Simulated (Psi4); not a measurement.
# B3LYP/def2-SVP (sweep point 3) run of HBS (hydrogen boron sulfide)

Aim: the vertical ionisation energy of HBS (hydrogen boron sulfide) at B3LYP/def2-SVP (sweep point 3), from 2 runs. 

Program for the calculation: Psi4 1.11.

4 further runs of the same task are left out: 4 set aside as unsound or not needed.

## (1) Starting point

The species is HBS (3 atoms), meant as a singlet with charge 0. As SMILES, `B=S`. The shape is that of a PBE0-D4/def2-TZVP optimisation.

Bond lengths: B1–S2 1.598 Å, B1–H3 1.175 Å. Angles: S2–B1–H3 180.0°.

## (2) The energy at B3LYP/def2-SVP (sweep point 3)

Contents of input.in:

```
memory 1600 mb

molecule {
  B     -0.038660    -0.014560     0.134750
  S      0.399170     0.147640    -1.393290
  H     -0.360510    -0.133080     1.258530
  symmetry c1
}

set basis def2-SVP
set puream true
set scf_type pk
set dft_radial_points 35
set dft_spherical_points 110

energy("b3lyp")
```

On the command line:

```bash
psi4 -n 1 input.in input.out
```

input.out, cut to the lines that bear on the results:

```text
[...]
  Running in c1 symmetry.
[...]
  Nuclear repulsion =   31.801084826958359
[...]
  Multiplicity = 1
[...]
  Nalpha       = 11
  Nbeta        = 11
[...]
    Number of basis functions: 37
[...]
   @RKS iter   1:  -423.46445748584756   -3.08686e-01   8.09027e-03 DIIS/ADIIS
[...]
   @RKS iter   7:  -423.52935733279821   -2.27996e-08   8.52912e-07 DIIS
[...]
    Orbital Energies [Eh]
    ---------------------
    Doubly Occupied:
       1A    -88.841569     2A     -7.938538     3A     -6.817790
       4A     -5.903384     5A     -5.902551     6A     -5.902551
       7A     -0.729735     8A     -0.478845     9A     -0.381871
      10A     -0.300200    11A     -0.300200
[...]
  @RKS Final Energy:  -423.52935733279821
   => Energetics <=
    Nuclear Repulsion Energy =             31.8010848269583590
    One-Electron Energy =                -646.3860345384022139
    Two-Electron Energy =                 215.3040044654106850
    DFT Exchange-Correlation Energy =     -24.2484120867650184
    Empirical Dispersion Energy =           0.0000000000000000
    VV10 Nonlocal Energy =                  0.0000000000000000
    Total Energy =                       -423.5293573327982131
[...]
 Multipole Moments:
 ------------------------------------------------------------------------------------
     Multipole            Electronic (a.u.)      Nuclear  (a.u.)        Total (a.u.)
 ------------------------------------------------------------------------------------
 L = 1.  Multiply by 2.5417464519 to convert [e a0] to [Debye]
 Dipole X            :          0.5822188           -1.0652455           -0.4830267
 Dipole Y            :          0.0597336           -0.1098397           -0.0501061
 Dipole Z            :         -0.0000000            0.0000000           -0.0000000
 Magnitude           :                                                    0.4856186
[...]
```

Run time: 3.3 s. Hardware: 1 thread of Intel Xeon at 2.70GHz, shared host; peak memory 0.2 GiB.

## (3) The doublet cation at the same level

Contents of bhs.in:

```
memory 1600 MB

molecule geom {
  1 2
  B     -0.038660    -0.014560     0.134750
  S      0.399170     0.147640    -1.393290
  H     -0.360510    -0.133080     1.258530
  units angstrom
  symmetry c1
}

set globals {
  basis def2-SVP
  reference uks
  puream true
  scf_type pk
  dft_radial_points 35
  dft_spherical_points 110
  maxiter 100
}

energy("b3lyp")
```

On the command line:

```bash
psi4 bhs.in bhs.out -n 1
```

bhs.out, cut to the lines that bear on the results:

```text
[...]
  Running in c1 symmetry.
[...]
  Nuclear repulsion =   31.801084826958359
[...]
  Multiplicity = 2
[...]
  Nalpha       = 11
  Nbeta        = 10
[...]
    Number of basis functions: 37
[...]
   @UKS iter   1:  -423.08953379682981    6.62372e-02   4.75482e-03 DIIS/ADIIS
[...]
   @UKS iter   8:  -423.11708747349081   -4.55735e-08   7.19910e-07 DIIS
[...]
   @S^2 Observed:                7.524789033E-01
[...]
    Orbital Energies [Eh]
    ---------------------
    Alpha Occupied:
       1A    -89.203527     2A     -8.298810     3A     -7.142675
       4A     -6.274028     5A     -6.260412     6A     -6.257790
       7A     -1.087657     8A     -0.756584     9A     -0.692159
      10A     -0.655092    11A     -0.616484
    Alpha Virtual:
      12A     -0.342064    13A     -0.323392    14A     -0.176995
      15A     -0.091458    16A     -0.015026    17A      0.033012
      18A      0.042376    19A      0.076161    20A      0.278160
      21A      0.298267    22A      0.299556    23A      0.301221
      24A      0.306723    25A      0.339183    26A      0.436576
[...]
  @UKS Final Energy:  -423.11708747349081
   => Energetics <=
    Nuclear Repulsion Energy =             31.8010848269583590
    One-Electron Energy =                -638.9883230656577098
    Two-Electron Energy =                 208.0832552092801109
    DFT Exchange-Correlation Energy =     -24.0131044440715762
    Empirical Dispersion Energy =           0.0000000000000000
    VV10 Nonlocal Energy =                  0.0000000000000000
    Total Energy =                       -423.1170874734908693
[...]
 Multipole Moments:
 ------------------------------------------------------------------------------------
     Multipole            Electronic (a.u.)      Nuclear  (a.u.)        Total (a.u.)
 ------------------------------------------------------------------------------------
 L = 1.  Multiply by 2.5417464519 to convert [e a0] to [Debye]
 Dipole X            :          0.1414674           -1.0652455           -0.9237781
 Dipole Y            :          0.0137971           -0.1098397           -0.0960427
 Dipole Z            :         -0.0000000            0.0000000           -0.0000000
 Magnitude           :                                                    0.9287573
[...]
```

Run time: 2.7 s. Hardware: 1 thread of Intel Xeon at 2.70GHz, shared host; peak memory 0.2 GiB.

## (4) Summary of results

At B3LYP/def2-SVP (sweep point 3):

```
                                          quantity          value
                         singlet HBS: total energy  -423.52936 Eh
                        singlet HBS: dipole moment         1.23 D
                          singlet HBS: HOMO energy       -8.17 eV
                          singlet HBS: LUMO energy       -1.12 eV
                        singlet HBS: HOMO–LUMO gap        7.05 eV
                      doublet cation: total energy  -423.11709 Eh
doublet cation: HOMO energy (highest over α and β)      -16.45 eV
 doublet cation: LUMO energy (lowest over α and β)      -14.27 eV
                              doublet cation: ⟨S²⟩          0.752
vertical ionisation energy (to the doublet cation)      11.218 eV
```

In words: Removing an electron at fixed nuclei costs 11.22 eV (1082 kJ/mol). The negative HOMO energy of the first species, 8.17 eV, lies 3.05 eV below that difference.
